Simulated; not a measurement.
**One shape, several levels: the pair S2···S−**

Wanted: a comparison of 6 runs (U-revPBE/STO-3G, UB2PLYP/STO-3G, UBLYP/STO-3G, RPA@PBE/STO-3G, UCCSD/STO-3G, UCCSD(T)/STO-3G) of the pair S2···S−. 

Program for the calculation: unnamed code.

25 further runs of the same task are left out: 24 that didn't finish, 1 set aside as unsound or not needed.

## (1) Starting point

[S3]− has 3 atoms, charge -1, and is taken as a doublet. The S3–S2 distance was set to 3.967 Å, away from the relaxed value.

Bond lengths: S1–S2 1.985 Å.

## (2) The energy at U-revPBE/STO-3G (run 1)

Contents of job.yaml:

```yaml
basis:
  gaussian:
    orbitals: STO-3G
crystal:
  periodic: [false, false, false]
  atoms:
    - {symbol: S, position_ang: [-1.440295, 1.760631, 2.562999]}
    - {symbol: S, position_ang: [0.074075, 2.050111, 1.313029]}
    - {symbol: S, position_ang: [0.720140, -0.880310, -1.281490]}
accuracy: high
total_charge: -1
hamiltonian:
  xc: {name: revPBE}
magnetization:
  spin_polarized: true
  initial_magnetization: 1
```

Started as:

```
$ dft run job.yaml --threads 1 --pin off --max-ram 2610MiB --events-out events.jsonl --progress --plain --runs-dir runs
```

The program printed:

```text
Warning: RAYON_NUM_THREADS=1 ignored (pool sized by the plan → 1); use --threads N
Functional definition: revPBE
  name "revPBE"
  parameter kappa = 1.245
  parameter beta = 0.06672455060314922
  exchange = pbe_x(kappa = kappa, mu = beta*pi^2/3)
  correlation = pbe_c(beta = beta)
441 factors; integrals over basis functions are off by at most 1.1e-8 eV
mean field evaluation 1: about -32111.7649 eV, gradient 7.9e0 eV
mean field evaluation 2: about -32014.5301 eV, gradient 1.7e1 eV
mean field evaluation 4: about -32104.5134 eV, gradient 3.0e1 eV
mean field evaluation 8: about -32132.0779 eV, gradient 1.5e0 eV
mean field evaluation 16: about -32132.8289 eV, gradient 2.4e-1 eV
mean field evaluation 32: about -32132.8881 eV, gradient 6.0e-2 eV
mean field evaluation 64: about -32132.8877 eV, gradient 4.8e-2 eV
mean field evaluation 96: about -32133.0384 eV, gradient 1.3e-1 eV
mean field evaluation 128: about -32133.0353 eV, gradient 1.2e-1 eV
mean field evaluation 160: about -32132.8884 eV, gradient 1.3e-3 eV
mean field evaluation 192: about -32133.0430 eV, gradient 1.5e-8 eV
mean field evaluation 224: about -32133.0078 eV, gradient 9.9e-2 eV
mean field evaluation 256: about -32120.8860 eV, gradient 1.9e1 eV
mean field evaluation 288: about -32130.2766 eV, gradient 6.1e0 eV
mean field evaluation 320: about -32132.9990 eV, gradient 2.9e-2 eV
mean field -32133.04296825 eV, -1180.8675485244 hartree, gradient 8.9e-9 eV, S^2 1.750027; 16 other end points of the search recorded, 0 dependent functions left out
reference -32133.04297050 eV, -1180.8675486070 hartree; 25, 24 occupied and 2, 3 virtual orbitals, 441 factors
Total energy: -32133.04297050 eV, -1180.8675486070 hartree
```

Wall time 35 s (1 thread of Arm Neoverse V1, shared host); peak memory 0.14 GiB.

## (3) The energy at UB2PLYP/STO-3G (run 2)

Contents of run.yaml:

```yaml
crystal:
  periodic: [false, false, false]
  atoms:
    - symbol: S
      position_ang: [-1.440295, 1.760631, 2.562999]
    - symbol: S
      position_ang: [0.074075, 2.050111, 1.313029]
    - symbol: S
      position_ang: [0.720140, -0.880310, -1.281490]
basis:
  gaussian: {orbitals: STO-3G}
accuracy: high
correlation: {frozen_orbitals: {S: 5}}
magnetization: {spin_polarized: true, initial_magnetization: 1}
hamiltonian: {xc: {name: B2PLYP}}
total_charge: -1
```

Started as:

```
$ dft run run.yaml --threads 1 --pin off --max-ram 2610MiB --events-out events.jsonl --progress --plain --runs-dir runs
```

The program printed:

```text
Warning: RAYON_NUM_THREADS=1 ignored (pool sized by the plan → 1); use --threads N
Functional definition: B2PLYP
  name "B2PLYP"
  parameter a = 0.53
  parameter c = 0.27
  exchange = (1 - a)*b88_x + a*exact_x
  correlation = (1 - c)*lyp_c + c*(mp2_os + mp2_ss)
441 factors; integrals over basis functions are off by at most 1.1e-8 eV
mean field evaluation 1: about -32103.5809 eV, gradient 6.6e0 eV
mean field evaluation 2: about -32103.5732 eV, gradient 6.6e0 eV
mean field evaluation 4: about -32009.5038 eV, gradient 1.5e1 eV
mean field evaluation 8: about -32107.6117 eV, gradient 5.7e0 eV
mean field evaluation 16: about -32124.1372 eV, gradient 2.3e0 eV
mean field evaluation 32: about -32124.5911 eV, gradient 1.8e-2 eV
mean field evaluation 64: about -32124.4945 eV, gradient 2.4e-3 eV
mean field evaluation 96: about -32124.8963 eV, gradient 1.8e-1 eV
mean field evaluation 128: about -32124.5859 eV, gradient 2.4e-1 eV
mean field evaluation 160: about -32124.9343 eV, gradient 2.5e-3 eV
mean field evaluation 192: about -32069.9665 eV, gradient 1.4e1 eV
mean field -32124.93436515 eV, -1180.5695628568 hartree, gradient 9.8e-10 eV, S^2 1.750210; 12 other end points of the search recorded, 0 dependent functions left out
15 core orbitals not correlated: weight in the atoms' cores, before any rotation towards them, 1.000 or more for the frozen orbitals, at most 0.000 for the correlated occupied ones
reference -32124.93438518 eV, -1180.5695635929 hartree; 10, 9 occupied and 2, 3 virtual orbitals, 441 factors
second order -1.62030845 eV of doubles, -0.00000000 eV of singles
Total energy: -32125.37186846 eV, -1180.5856408069 hartree
```

Run time: 28 s. Hardware: 1 thread of Arm Neoverse V1, shared host; peak memory 0.15 GiB.

## (4) A single-point energy at UBLYP/STO-3G (run 3)

Contents of run.yaml:

```yaml
crystal:
  periodic: [false, false, false]
  atoms:
    - symbol: S
      position_ang: [-1.440295, 1.760631, 2.562999]
    - symbol: S
      position_ang: [0.074075, 2.050111, 1.313029]
    - symbol: S
      position_ang: [0.720140, -0.880310, -1.281490]
basis:
  gaussian:
    orbitals: STO-3G
total_charge: -1
magnetization:
  spin_polarized: true
  initial_magnetization: 1
hamiltonian:
  xc: {name: BLYP}
accuracy: high
```

Started as:

```
$ dft run run.yaml --threads 1 --pin off --max-ram 2610MiB --events-out events.jsonl --progress --plain --runs-dir runs
```

The program printed:

```text
Warning: RAYON_NUM_THREADS=1 ignored (pool sized by the plan → 1); use --threads N
Functional definition: BLYP
  name "BLYP"
  parameter beta = 0.0042
  parameter a = 0.04918
  parameter b = 0.132
  parameter c = 0.2533
  parameter d = 0.349
  exchange = b88_x(beta = beta)
  correlation = lyp_c(a = a, b = b, c = c, d = d)
441 factors; integrals over basis functions are off by at most 1.1e-8 eV
mean field evaluation 1: about -32114.3990 eV, gradient 8.0e0 eV
mean field evaluation 2: about -32017.1026 eV, gradient 1.7e1 eV
mean field evaluation 4: about -32107.1973 eV, gradient 3.0e1 eV
mean field evaluation 8: about -32134.7944 eV, gradient 1.4e0 eV
mean field evaluation 16: about -32135.5237 eV, gradient 8.2e-1 eV
mean field evaluation 32: about -32135.5581 eV, gradient 3.5e-4 eV
mean field evaluation 64: about -32128.8111 eV, gradient 2.1e1 eV
mean field evaluation 96: about -32135.6966 eV, gradient 2.7e-3 eV
mean field evaluation 128: about -32135.6966 eV, gradient 6.0e-8 eV
mean field evaluation 160: about -32135.3552 eV, gradient 3.3e0 eV
mean field evaluation 192: about -32135.6968 eV, gradient 5.2e-3 eV
mean field evaluation 224: about -32135.3604 eV, gradient 2.7e-1 eV
mean field evaluation 256: about -32135.5930 eV, gradient 1.6e0 eV
mean field evaluation 288: about -32135.6966 eV, gradient 2.5e-2 eV
mean field -32135.69865477 eV, -1180.9651432039 hartree, gradient 1.2e-8 eV, S^2 1.750023; 15 other end points of the search recorded, 0 dependent functions left out
reference -32135.69869733 eV, -1180.9651447681 hartree; 25, 24 occupied and 2, 3 virtual orbitals, 441 factors
Total energy: -32135.69869733 eV, -1180.9651447681 hartree
```

Run time: 29 s. Hardware: 1 thread of Arm Neoverse V1, shared host; peak memory 0.14 GiB.

Runs 4 to 5 aren't shown in full; the table further down has their settings and results.

## (5) A single-point energy at UCCSD(T)/STO-3G (run 6)

Contents of job.yaml:

```yaml
crystal:
  periodic: [false, false, false]
  atoms:
    - {symbol: S, position_ang: [-1.440295, 1.760631, 2.562999]}
    - {symbol: S, position_ang: [0.074075, 2.050111, 1.313029]}
    - {symbol: S, position_ang: [0.720140, -0.880310, -1.281490]}
basis:
  gaussian:
    orbitals: STO-3G
total_charge: -1
magnetization:
  spin_polarized: true
  initial_magnetization: 1
correlation:
  method: ccsd_t
  frozen_orbitals: {S: 5}
accuracy: high
scf:
  omitted_lower_state_checks: [cluster_reference, increment]
```

Started as:

```
$ dft run job.yaml --threads 1 --pin off --max-ram 2610MiB --events-out events.jsonl --progress --plain --runs-dir runs
```

The program printed:

```text
Warning: RAYON_NUM_THREADS=1 ignored (pool sized by the plan → 1); use --threads N
[... 23 lines left out ...]
15 core orbitals not correlated: weight in the atoms' cores, before any rotation towards them, 1.000 or more for the frozen orbitals, at most 0.000 for the correlated occupied ones
[... 57 lines left out ...]
WARN: these amplitudes may be one of several solutions (largest doubles amplitude 0.12, level shift 2.29 eV)
Total energy: -32090.87619435 eV, -1179.3179481654 hartree
Checks for a lower state left out: cluster_reference, increment
```

It took 5.1 s on 1 thread of Arm Neoverse V1, shared host; peak memory 0.083 GiB.

## (6) The series

```tsv
run	level	frozen core orbitals	energy (Eh)	⟨S²⟩	wall time
1	U-revPBE/STO-3G	–	-1180.867549	1.750	35 s
2	UB2PLYP/STO-3G	15	-1180.585641	1.750	28 s
3	UBLYP/STO-3G	–	-1180.965145	1.750	29 s
4	RPA@PBE/STO-3G	15	-1179.420776	1.750	52 s
5	UCCSD/STO-3G	15	-1179.317494	1.751	5.1 s
6	UCCSD(T)/STO-3G	15	-1179.317948	1.751	5.1 s
```

## (7) Outcome

| quantity | value |
| --- | --- |
| run 6: total energy | -1179.31795 Eh |
| run 6: correlation energy (15 core orbitals frozen) | -44.0 mEh |
| run 6: (T) correction | -0.45 mEh |
| run 6: ⟨S²⟩ of the reference determinant | 1.751 |
| run 6: T1 diagnostic | 0.007 |

**Reading.** Totals of different functionals can't be ranked against each other. In runs 1, 2, 3, 4, 5, 6 the basis is minimal, so the values are rough. Spin contamination of the reference: run 5 ⟨S²⟩ = 1.75, run 6 ⟨S²⟩ = 1.75, run 2 ⟨S²⟩ = 1.75, run 1 ⟨S²⟩ = 1.75, run 4 ⟨S²⟩ = 1.75, run 3 ⟨S²⟩ = 1.75. Where it is this large, the reference is a mixture of spin states, and values that rest on it are in doubt. All runs together took 2.6 min, the longest 52 s.
